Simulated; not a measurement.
Rock-salt SrS was calculated with rVV10 (plane waves, PAW).

Settings: plane-wave cutoff 520 eV, 10×10×10 k mesh, Fermi–Dirac smearing 0.01 eV, scalar-relativistic PAW data made under PBE.

Pressure at four volumes; x = ln(V/27.648 Å³). One pressure is withheld.

```tsv
V (Å³/atom)	x	P (GPa)
25.989	-0.0619	?
26.542	-0.0408	2.32
27.648	0.0000	0.00
29.307	0.0583	-2.67
```

Q: Pass a parabola P(x) through the three rows shown, estimate the bulk modulus and its pressure derivative near zero pressure, and predict the withheld pressure.

A: Slopes between the rows: (0.00 − (2.32))/(0.0000 − (-0.0408)) = -56.86 and (-2.67 − (0.00))/(0.0583 − (0.0000)) = -45.80 GPa. Their difference over the span 0.0991 is c = 11.06/0.0991 = 111.6 GPa, so P(x) = 2.32 + (-56.86)(x − (-0.0408)) + 111.6 (x − (-0.0408))(x − (0.0000)). At the middle row B = −dP/dx = −[-56.86 + 111.6 × 0.0408] = 52.3 GPa, and B′ = dB/dP = 2c/B = 4.3. At x = -0.0619 the parabola gives 3.67 GPa; the run gives 3.68 GPa. The Birch–Murnaghan fit to the energies at all volumes has B0 = 52.0 GPa and B′ = 4.3.

The program is an electronic-structure code.
